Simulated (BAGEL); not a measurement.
**One shape, several levels: doublet [C3H2N2]+**

Wanted: a comparison of 4 runs (UHF/STO-3G, ROHF/6-31G*, UHF/6-31G*, ROHF/cc-pVDZ) of doublet [C3H2N2]+. 

The results are computed with BAGEL 1.2.2.

1 further run of the same task is left out (set aside as unsound or not needed).

### Step 1. The system as given

[C3H2N2]+ has 7 atoms, charge +1, and is taken as a doublet. As SMILES of the parent species, `N#CCC#N`. Geometry: relaxed at PBE0-D4/def2-TZVP. That shape belongs to the parent species and isn't relaxed for this state.

Bond lengths: N1–C2 1.147 Å, C2–C3 1.458 Å, C3–C4 1.458 Å, C4–N5 1.147 Å, C3–H6 1.094 Å, C3–H7 1.094 Å. Angles: N1–C2–C3 178.6°, C2–C3–C4 112.8°, C3–C4–N5 178.6°, C2–C3–H6 109.1°, C2–C3–H7 109.1°, C4–C3–H6 109.1°, C4–C3–H7 109.1°, H6–C3–H7 107.4°.

### Step 2. A single-point energy at UHF/STO-3G (density fitting with cc-pvqz-jkfit) (run 1)

input.json

```json
{ "bagel": [

{
  "title": "molecule",
  "basis": "sto-3g",
  "df_basis": "cc-pvqz-jkfit",
  "angstrom": "true",
  "geometry": [
    { "atom": "N", "xyz": [      -0.585650,      -2.221530,       0.657900 ] },
    { "atom": "C", "xyz": [      -0.391150,      -1.105540,       0.475580 ] },
    { "atom": "C", "xyz": [      -0.162590,       0.319800,       0.272420 ] },
    { "atom": "C", "xyz": [       0.648110,       0.600020,      -0.906290 ] },
    { "atom": "N", "xyz": [       1.284310,       0.847250,      -1.828590 ] },
    { "atom": "H", "xyz": [       0.334090,       0.732850,       1.155760 ] },
    { "atom": "H", "xyz": [      -1.127130,       0.827150,       0.173200 ] }
  ]
},

{ "title": "uhf", "charge": 1, "nopen": 1 },

{ "title": "print", "file": "orbitals.molden", "orbitals": "true" }

]}
```

Started as:

```bash
$ BAGEL_NUM_THREADS=1 BAGEL input.json > input.out
```

The program printed:

```text
* using 1 threads per process

  ===============================================================
  ===============================================================

  *** Geometry ***

  { "atom" : "N", "xyz" : [     -1.106718,     -4.198083,      1.243251 ] },
  { "atom" : "C", "xyz" : [     -0.739166,     -2.089168,      0.898716 ] },
  { "atom" : "C", "xyz" : [     -0.307251,      0.604334,      0.514799 ] },
  { "atom" : "C", "xyz" : [      1.224750,      1.133873,     -1.712640 ] },
  { "atom" : "N", "xyz" : [      2.426994,      1.601070,     -3.455534 ] },
  { "atom" : "H", "xyz" : [      0.631339,      1.384886,      2.184070 ] },
  { "atom" : "H", "xyz" : [     -2.129967,      1.563087,      0.327301 ] },

  Number of auxiliary basis functions:      632

  Since a DF basis is specified, we compute 2- and 3-index integrals:
    o Being stored without compression. Storage requirement is 0.004 GB

  Number of basis functions:       27
  Number of electrons      :       34

    * METHOD: MOLECULE                             0.31

  *** Open-shell HF ***

  === Nuclear Repulsion ===
   125.4947724898

      * DIIS with orbital gradients will be used.

  === UHF iteration (sto-3g) ===
      0       -220.13818476          0.07437556           0.04
      1       -220.21210665          0.06539284           0.04
      2       -220.25551327          0.05813334           0.04
      3       -220.38951528          0.00176083           0.04
      4       -220.39061010          0.00066134           0.04
      5       -220.39100179          0.00047496           0.04
      6       -220.39141092          0.00038415           0.04
      7       -220.39193998          0.00022139           0.04
      8       -220.39235282          0.00005764           0.04
      9       -220.39246350          0.00003450           0.04
     10       -220.39251378          0.00002141           0.04
     11       -220.39260672          0.00001740           0.04
     12       -220.39267650          0.00001571           0.04
     13       -220.39280002          0.00001629           0.04
     14       -220.39279261          0.00001661           0.04
     15       -220.39283600          0.00001025           0.04
[... 25 lines of this table left out ...]
     41       -220.39284645          0.00000002           0.04
     42       -220.39284645          0.00000001           0.04
     43       -220.39284645          0.00000001           0.04
     44       -220.39284645          0.00000001           0.04
     45       -220.39284645          0.00000001           0.04
     46       -220.39284645          0.00000001           0.04
     47       -220.39284645          0.00000001           0.04
     48       -220.39284645          0.00000000           0.04
    * SCF iteration converged.

    * S^2 (UHF) is 0.9031

    * Permanent dipole moment:
           (    0.479939,    -0.943932,    -0.804181) a.u.

    * METHOD: UHF                                  1.97

    * METHOD: PRINT                                0.00

  ===============================================================
```

Wall time 2.4 s (1 thread of Arm Neoverse V1, shared host); peak memory 0.084 GiB.

### Step 3. A single-point energy at ROHF/6-31G(d) (density fitting with cc-pvqz-jkfit, spherical functions) (run 2)

calc.json

```json
{ "bagel": [

{
  "title": "molecule",
  "basis": "6-31gs.json",
  "df_basis": "cc-pvqz-jkfit",
  "angstrom": true,
  "geometry": [
    { "atom": "N", "xyz": [      -0.585650,      -2.221530,       0.657900 ] },
    { "atom": "C", "xyz": [      -0.391150,      -1.105540,       0.475580 ] },
    { "atom": "C", "xyz": [      -0.162590,       0.319800,       0.272420 ] },
    { "atom": "C", "xyz": [       0.648110,       0.600020,      -0.906290 ] },
    { "atom": "N", "xyz": [       1.284310,       0.847250,      -1.828590 ] },
    { "atom": "H", "xyz": [       0.334090,       0.732850,       1.155760 ] },
    { "atom": "H", "xyz": [      -1.127130,       0.827150,       0.173200 ] }
  ]
},

{
  "title": "rohf",
  "charge": 1,
  "nopen": 1
},

{
  "title": "print",
  "file": "orbitals.molden",
  "orbitals": true
}

]}
```

The basis set 6-31G* is read from a file made from the Basis Set Exchange's data (not shown).

Started as:

```bash
$ BAGEL_NUM_THREADS=1 BAGEL calc.json > calc.out
```

The program printed:

```text
* using 1 threads per process

  ===============================================================
  ===============================================================

  *** Geometry ***

  { "atom" : "N", "xyz" : [     -1.106718,     -4.198083,      1.243251 ] },
  { "atom" : "C", "xyz" : [     -0.739166,     -2.089168,      0.898716 ] },
  { "atom" : "C", "xyz" : [     -0.307251,      0.604334,      0.514799 ] },
  { "atom" : "C", "xyz" : [      1.224750,      1.133873,     -1.712640 ] },
  { "atom" : "N", "xyz" : [      2.426994,      1.601070,     -3.455534 ] },
  { "atom" : "H", "xyz" : [      0.631339,      1.384886,      2.184070 ] },
  { "atom" : "H", "xyz" : [     -2.129967,      1.563087,      0.327301 ] },

  Number of auxiliary basis functions:      632

  Since a DF basis is specified, we compute 2- and 3-index integrals:
    o Being stored without compression. Storage requirement is 0.028 GB

  Number of basis functions:       74
  Number of electrons      :       34

    * METHOD: MOLECULE                             0.38

  *** Open-shell HF ***

  === Nuclear Repulsion ===
   125.4947724898

      * DIIS with orbital gradients will be used.

  === ROHF iteration (6-31gs.json) ===
      0       -222.83649399          0.05787234           0.12
      1       -222.90609382          0.05781022           0.12
      2       -222.92650983          0.05432549           0.12
      3       -223.18040444          0.00295559           0.12
      4       -223.18139296          0.00103006           0.12
      5       -223.18177693          0.00049259           0.12
      6       -223.18187867          0.00015912           0.12
      7       -223.18189372          0.00005109           0.12
      8       -223.18189857          0.00002112           0.12
      9       -223.18189860          0.00001248           0.12
     10       -223.18189962          0.00000741           0.12
     11       -223.18189994          0.00000737           0.12
     12       -223.18190033          0.00000810           0.12
     13       -223.18190021          0.00000422           0.12
     14       -223.18190015          0.00000363           0.12
     15       -223.18190018          0.00000116           0.12
     16       -223.18190026          0.00000069           0.12
     17       -223.18190025          0.00000023           0.12
     18       -223.18190028          0.00000010           0.12
     19       -223.18190028          0.00000006           0.12
     20       -223.18190028          0.00000004           0.12
     21       -223.18190028          0.00000002           0.12
     22       -223.18190028          0.00000002           0.12
     23       -223.18190028          0.00000002           0.12
     24       -223.18190028          0.00000002           0.12
     25       -223.18190028          0.00000001           0.12
     26       -223.18190028          0.00000001           0.12
     27       -223.18190028          0.00000001           0.12
    * SCF iteration converged.

    * S^2 (ROHF) is 0.7500

    * Permanent dipole moment:
           (    0.519525,    -1.021887,    -0.870517) a.u.

    * METHOD: ROHF                                 3.50

    * METHOD: PRINT                                0.01

  ===============================================================
```

Wall time 4.2 s (1 thread of Arm Neoverse V1, shared host); peak memory 0.12 GiB.

Run 3 isn't shown in full; the table further down has it.

### Step 4. A single-point energy at ROHF/cc-pVDZ (density fitting with cc-pvqz-jkfit) (run 4)

Changes to input.json since step 2:

```diff
@@ -4,3 +4,3 @@
   "title": "molecule",
-  "basis": "sto-3g",
+  "basis": "cc-pvdz.json",
   "df_basis": "cc-pvqz-jkfit",
@@ -18,3 +18,3 @@
 
-{ "title": "uhf", "charge": 1, "nopen": 1 },
+{ "title": "rohf", "charge": 1, "nopen": 1 },
```

The basis set cc-pVDZ is read from a file made from the Basis Set Exchange's data (not shown).

Started as:

```bash
$ BAGEL_NUM_THREADS=1 BAGEL input.json > input.out
```

The program printed:

```text
* using 1 threads per process

  ===============================================================
  ===============================================================

  *** Geometry ***

  { "atom" : "N", "xyz" : [     -1.106718,     -4.198083,      1.243251 ] },
  { "atom" : "C", "xyz" : [     -0.739166,     -2.089168,      0.898716 ] },
  { "atom" : "C", "xyz" : [     -0.307251,      0.604334,      0.514799 ] },
  { "atom" : "C", "xyz" : [      1.224750,      1.133873,     -1.712640 ] },
  { "atom" : "N", "xyz" : [      2.426994,      1.601070,     -3.455534 ] },
  { "atom" : "H", "xyz" : [      0.631339,      1.384886,      2.184070 ] },
  { "atom" : "H", "xyz" : [     -2.129967,      1.563087,      0.327301 ] },

  Number of auxiliary basis functions:      632

  Since a DF basis is specified, we compute 2- and 3-index integrals:
    o Being stored without compression. Storage requirement is 0.032 GB

  Number of basis functions:       80
  Number of electrons      :       34

    * METHOD: MOLECULE                             0.39

  *** Open-shell HF ***

  === Nuclear Repulsion ===
   125.4947724898

      * DIIS with orbital gradients will be used.

  === ROHF iteration (cc-pvdz.json) ===
      0       -222.92509961          0.04300463           0.13
      1       -223.00149445          0.04258826           0.13
      2       -223.02068201          0.03890798           0.13
      3       -223.20060958          0.00243981           0.13
      4       -223.20129341          0.00073427           0.13
      5       -223.20155163          0.00031205           0.13
      6       -223.20159145          0.00009508           0.13
      7       -223.20160206          0.00002945           0.13
      8       -223.20160441          0.00001322           0.13
      9       -223.20160471          0.00000759           0.13
     10       -223.20160531          0.00000676           0.13
     11       -223.20160568          0.00000765           0.13
     12       -223.20160584          0.00000548           0.13
     13       -223.20160555          0.00000355           0.13
     14       -223.20160558          0.00000171           0.13
     15       -223.20160565          0.00000085           0.13
     16       -223.20160576          0.00000028           0.13
     17       -223.20160577          0.00000021           0.13
     18       -223.20160577          0.00000014           0.13
     19       -223.20160578          0.00000014           0.13
     20       -223.20160577          0.00000014           0.13
     21       -223.20160577          0.00000011           0.13
     22       -223.20160577          0.00000009           0.13
     23       -223.20160577          0.00000005           0.13
     24       -223.20160577          0.00000002           0.13
     25       -223.20160577          0.00000002           0.13
     26       -223.20160577          0.00000001           0.13
     27       -223.20160577          0.00000001           0.13
     28       -223.20160577          0.00000001           0.13
    * SCF iteration converged.

    * S^2 (ROHF) is 0.7500

    * Permanent dipole moment:
           (    0.518248,    -1.019378,    -0.868377) a.u.

    * METHOD: ROHF                                 3.91

    * METHOD: PRINT                                0.02

  ===============================================================
```

It took 4.5 s on 1 thread of Arm Neoverse V1, shared host; peak memory 0.12 GiB.

### Step 5. All runs side by side

| run | level | energy (Eh) | ⟨S²⟩ | wall time |
| --- | --- | --- | --- | --- |
| 1 | UHF/STO-3G (density fitting with cc-pvqz-jkfit) | -220.392846 | 0.903 | 2.4 s |
| 2 | ROHF/6-31G* (density fitting with cc-pvqz-jkfit, spherical functions) | -223.181900 | 0.750 | 4.2 s |
| 3 | UHF/6-31G* (density fitting with cc-pvqz-jkfit, spherical functions) | -223.192703 | 0.880 | 6.6 s |
| 4 | ROHF/cc-pVDZ (density fitting with cc-pvqz-jkfit) | -223.201606 | 0.750 | 4.5 s |

### Step 6. Summary of results

| quantity | value |
| --- | --- |
| run 4: total energy | -223.20161 Eh |
| run 4: ⟨S²⟩ | 0.750 |

What this shows: In run 1 the basis is minimal, so the values are rough. Spin contamination of the reference: run 1 ⟨S²⟩ = 0.90, run 3 ⟨S²⟩ = 0.88. All runs together took 18 s, the longest 6.6 s.
